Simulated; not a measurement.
Nudged elastic band run: CH₇BS

The input (input.yaml):

```yaml
crystal:
  periodic: [false, false, false]
  atoms:
    - { symbol: B, position_ang: [0.153498, 0.014494, 0.179923] }
    - { symbol: H, position_ang: [0.233686, -0.655504, 1.205249] }
    - { symbol: C, position_ang: [1.4311, 0.014561, -0.797902] }
    - { symbol: H, position_ang: [1.493223, -0.999153, -1.250899] }
    - { symbol: H, position_ang: [1.368606, 0.726892, -1.6484] }
    - { symbol: H, position_ang: [2.403198, 0.178512, -0.283879] }
    - { symbol: H, position_ang: [-0.946681, -0.041378, -0.372221] }
    - { symbol: S, position_ang: [-0.011195, 1.946942, 0.866147] }
    - { symbol: H, position_ang: [1.039848, 2.074072, 1.732814] }
    - { symbol: H, position_ang: [-0.900483, 1.805662, 1.891468] }
basis:
  gaussian: { orbitals: def2-SVP }
hamiltonian:
  xc: pbe
neb:
  order_check: false
  images: 7
  f_tol: 0.05
  max_iterations: 60
  final_atoms:
    - { symbol: B, position_ang: [0.1192348, 0.84813702, -0.75050402] }
    - { symbol: H, position_ang: [-0.32019076, -0.44974076, 3.48298392] }
    - { symbol: C, position_ang: [1.48139038, 0.11096854, -0.98760111] }
    - { symbol: H, position_ang: [1.32481491, -0.98734777, -0.90395785] }
    - { symbol: H, position_ang: [1.81193877, 0.27175404, -2.03782484] }
    - { symbol: H, position_ang: [2.30870609, 0.40103328, -0.30901983] }
    - { symbol: H, position_ang: [-0.85992455, 0.61178834, -1.43618401] }
    - { symbol: S, position_ang: [-0.20743276, 2.09133485, 0.49918235] }
    - { symbol: H, position_ang: [1.03013338, 2.13904995, 1.07739351] }
    - { symbol: H, position_ang: [-0.42387025, 0.02812251, 2.88783189] }
  initial_path:
    images:
      - { positions_ang: [[0.153498, 0.014494, 0.179923], [0.233686, -0.655504, 1.205249], [1.4311, 0.014561, -0.797902], [1.493223, -0.999153, -1.250899], [1.368606, 0.726892, -1.6484], [2.403198, 0.178512, -0.283879], [-0.946681, -0.041378, -0.372221], [-0.011195, 1.946942, 0.866147], [1.039848, 2.074072, 1.732814], [-0.900483, 1.805662, 1.891468]] }
      - { positions_ang: [[0.11047421, 0.01806331, 0.13128295], [0.16871314, -0.49362275, 1.28516311], [1.41579379, 0.00928238, -0.80064059], [1.53468837, -1.01449744, -1.18888351], [1.34100607, 0.67756774, -1.67987506], [2.34165508, 0.25554186, -0.26321369], [-0.97134934, -0.01017342, -0.43256152], [0.0309591, 1.98076679, 0.83112424], [0.95605354, 2.07278405, 1.8032416], [-0.66319395, 1.5693875, 1.83666247]] }
      - { positions_ang: [[0.06745042, 0.02163261, 0.08264291], [0.10374028, -0.3317415, 1.36507723], [1.40048758, 0.00400375, -0.80337918], [1.57615374, -1.02984189, -1.12686802], [1.31340614, 0.62824348, -1.71135013], [2.28011217, 0.33257172, -0.24254838], [-0.99601768, 0.02103116, -0.49290204], [0.07311319, 2.01459157, 0.79610149], [0.87225908, 2.0714961, 1.8736692], [-0.42590491, 1.33311299, 1.78185694]] }
      - { positions_ang: [[0.02442663, 0.02520192, 0.03400286], [0.03876741, -0.16986026, 1.44499134], [1.38518137, -0.00127487, -0.80611778], [1.61761911, -1.04518633, -1.06485254], [1.28580621, 0.57891922, -1.74282519], [2.21856925, 0.40960158, -0.22188308], [-1.02068602, 0.05223574, -0.55324256], [0.11526729, 2.04841636, 0.76107873], [0.78846462, 2.07020815, 1.9440968], [-0.18861586, 1.09683849, 1.72705141]] }
      - { positions_ang: [[-0.01859717, 0.02877123, -0.01463718], [-0.02620545, -0.00797901, 1.52490546], [1.36987516, -0.0065535, -0.80885637], [1.65908448, -1.06053078, -1.00283705], [1.25820627, 0.52959496, -1.77430025], [2.15702633, 0.48663144, -0.20121777], [-1.04535436, 0.08344033, -0.61358309], [0.15742139, 2.08224115, 0.72605598], [0.70467017, 2.0689202, 2.0145244], [0.04867318, 0.86056398, 1.67224587]] }
      - { positions_ang: [[0.01586082, 0.23361268, -0.19860389], [-0.09970178, -0.11841945, 2.01442507], [1.39775397, 0.02282701, -0.85354255], [1.57551708, -1.04223502, -0.97811725], [1.3966394, 0.46513473, -1.8401814], [2.19494627, 0.4652319, -0.22816828], [-0.99899691, 0.21552733, -0.81923332], [0.06620785, 2.08451457, 0.66933757], [0.78603597, 2.08645264, 1.78024168], [-0.06946268, 0.65245361, 1.97614238]] }
      - { positions_ang: [[0.05031882, 0.43845413, -0.3825706], [-0.1731981, -0.22885989, 2.50394469], [1.42563277, 0.05220752, -0.89822874], [1.49194969, -1.02393927, -0.95339745], [1.53507252, 0.4006745, -1.90606255], [2.23286621, 0.44383236, -0.2551188], [-0.95263946, 0.34761433, -1.02488355], [-0.02500569, 2.086788, 0.61261916], [0.86740177, 2.10398507, 1.54595896], [-0.18759853, 0.44434324, 2.28003888]] }
      - { positions_ang: [[0.08477681, 0.64329557, -0.56653731], [-0.24669443, -0.33930032, 2.99346431], [1.45351158, 0.08158803, -0.94291493], [1.4083823, -1.00564352, -0.92867765], [1.67350565, 0.33621427, -1.9719437], [2.27078615, 0.42243282, -0.28206932], [-0.90628201, 0.47970133, -1.23053378], [-0.11621923, 2.08906142, 0.55590075], [0.94876758, 2.12151751, 1.31167623], [-0.30573439, 0.23623287, 2.58393539]] }
      - { positions_ang: [[0.1192348, 0.84813702, -0.75050402], [-0.32019076, -0.44974076, 3.48298392], [1.48139038, 0.11096854, -0.98760111], [1.32481491, -0.98734777, -0.90395785], [1.81193877, 0.27175404, -2.03782484], [2.30870609, 0.40103328, -0.30901983], [-0.85992455, 0.61178834, -1.43618401], [-0.20743276, 2.09133485, 0.49918235], [1.03013338, 2.13904995, 1.07739351], [-0.42387025, 0.02812251, 2.88783189]] }
```

Run as:

```bash
$ dft run input.yaml --threads 1 --pin off --max-ram 2048MiB --backend cpu --events-out ev --progress --plain --runs-dir out
```

Output, in part (warnings, iteration lines, the closing report on the highest movable image, with atoms numbered from 0):

```
NEB end point (image 0): max|allowed force component| = 2.338e-2 eV/Å (the criterion of neb.relax_end_points is 1.000e-2)
NEB end point (image 8): max|allowed force component| = 2.079e-2 eV/Å (the criterion of neb.relax_end_points is 1.000e-2)
NEB iter   1: max|band force component| = 4.045e0 eV/Å  barrier→ = 2.9330 eV  barrier← = 3.3712 eV  Δτ_max = 0.2000 Å  (231 SCF iters)
NEB iter   2: max|band force component| = 2.431e0 eV/Å  barrier→ = 1.8705 eV  barrier← = 2.3087 eV  Δτ_max = 0.2000 Å  (216 SCF iters)
NEB iter   3: max|band force component| = 1.968e0 eV/Å  barrier→ = 1.0080 eV  barrier← = 1.4462 eV  Δτ_max = 0.2000 Å  (197 SCF iters)
NEB iter   4: max|band force component| = 2.088e0 eV/Å  barrier→ = 0.6861 eV  barrier← = 1.1244 eV  Δτ_max = 0.1000 Å  (195 SCF iters)
NEB iter   5: max|band force component| = 1.431e0 eV/Å  barrier→ = 0.6109 eV  barrier← = 1.0491 eV  Δτ_max = 0.0992 Å  (189 SCF iters)
NEB iter   6: max|band force component| = 5.467e-1 eV/Å  barrier→ = 0.4618 eV  barrier← = 0.9000 eV  Δτ_max = 0.2000 Å  (188 SCF iters)
NEB iter   7: max|band force component| = 1.634e0 eV/Å  barrier→ = 0.3605 eV  barrier← = 0.7987 eV  Δτ_max = 0.0996 Å  (201 SCF iters)
NEB iter   8: max|band force component| = 2.655e-1 eV/Å  barrier→ = 0.3432 eV  barrier← = 0.7815 eV  CI = image 2  Δτ_max = 0.2000 Å  (186 SCF iters)
NEB iter   9: max|band force component| = 2.051e0 eV/Å  barrier→ = 0.4096 eV  barrier← = 0.8478 eV  CI = image 2  Δτ_max = 0.1013 Å  (191 SCF iters)
NEB iter  10: max|band force component| = 3.010e-1 eV/Å  barrier→ = 0.4124 eV  barrier← = 0.8506 eV  CI = image 2  Δτ_max = 0.1988 Å  (187 SCF iters)
NEB iter  11: max|band force component| = 4.813e-1 eV/Å  barrier→ = 0.4088 eV  barrier← = 0.8470 eV  CI = image 2  Δτ_max = 0.0803 Å  (185 SCF iters)
NEB iter  12: max|band force component| = 2.227e-1 eV/Å  barrier→ = 0.4037 eV  barrier← = 0.8419 eV  CI = image 2  Δτ_max = 0.0501 Å  (190 SCF iters)
NEB iter  13: max|band force component| = 9.805e-2 eV/Å  barrier→ = 0.4066 eV  barrier← = 0.8448 eV  CI = image 2  Δτ_max = 0.0346 Å  (192 SCF iters)
NEB iter  14: max|band force component| = 4.389e-2 eV/Å  barrier→ = 0.4079 eV  barrier← = 0.8461 eV  CI = image 2  Δτ_max = 0.0325 Å  (341 SCF iters)
NEB iter  15: max|band force component| = 8.258e-2 eV/Å  barrier→ = 0.4080 eV  barrier← = 0.8462 eV  CI = image 2  Δτ_max = 0.0162 Å  (27 SCF iters)
NEB iter  16: max|band force component| = 4.475e-2 eV/Å  barrier→ = 0.4078 eV  barrier← = 0.8460 eV  CI = image 2  Δτ_max = 0.0000 Å  (357 SCF iters)
Total energy: -12649.54395941 eV, -464.8621663395 hartree
Atom 0 at     0.014117     0.232694     0.133514 Å, force     0.014278     0.003518    -0.014275 eV/Å
Atom 1 at    -0.029183    -0.471215     1.213761 Å, force     0.008764    -0.041125    -0.004466 eV/Å
Atom 2 at     1.382185     0.055360    -0.655223 Å, force     0.001483     0.019458     0.003181 eV/Å
Atom 3 at     1.468079    -0.982892    -1.040692 Å, force    -0.003125    -0.011179    -0.006144 eV/Å
Atom 4 at     1.422118     0.734593    -1.532704 Å, force     0.003008    -0.008875     0.001459 eV/Å
Atom 5 at     2.285986     0.247529    -0.039177 Å, force    -0.011406    -0.003479     0.000883 eV/Å
Atom 6 at    -1.081479     0.105006    -0.383526 Å, force    -0.003078    -0.009420     0.001427 eV/Å
Atom 7 at    -0.189213     2.147719     0.978024 Å, force     0.000727     0.042710     0.000653 eV/Å
Atom 8 at     1.118610     2.313523     1.332310 Å, force    -0.000207     0.002536     0.000721 eV/Å
Atom 9 at    -0.126421     0.682783     1.516014 Å, force    -0.010444     0.005856     0.016562 eV/Å
Dipole moment:     0.230455     0.083289     0.223842 e Å
```

The run converged. The band force fell under the threshold earlier too, but the program's further tests of the path sent the band on. A vibrational analysis at the climbing image gives one clearly imaginary mode, 425i cm⁻¹: a first-order saddle point. The orbitals stay closed-shell, which can raise the energy where a bond breaks towards radicals; this wasn't checked here.

Final band (atoms are numbered from 1 in the order of the input):

```tsv
image	path coordinate (Å)	energy (eV)	B1–H2 (Å)	S8–H10 (Å)	H2–H10 (Å)
0	0.00	0.00	1.23	1.36	2.80
1	0.95	0.15	1.23	1.36	2.15
2	1.89	0.41	1.29	1.56	1.20
3	2.64	0.07	1.77	2.27	0.80
4	3.39	-0.28	2.48	2.73	0.77
5	4.14	-0.41	3.15	3.11	0.77
6	4.88	-0.43	3.71	3.27	0.77
7	5.63	-0.44	4.11	3.20	0.77
8	6.38	-0.44	4.45	3.16	0.77
```

Run time: 3.8 min on 1 thread of Arm Neoverse V2, with other jobs on the host, peak memory 0.12 GiB.
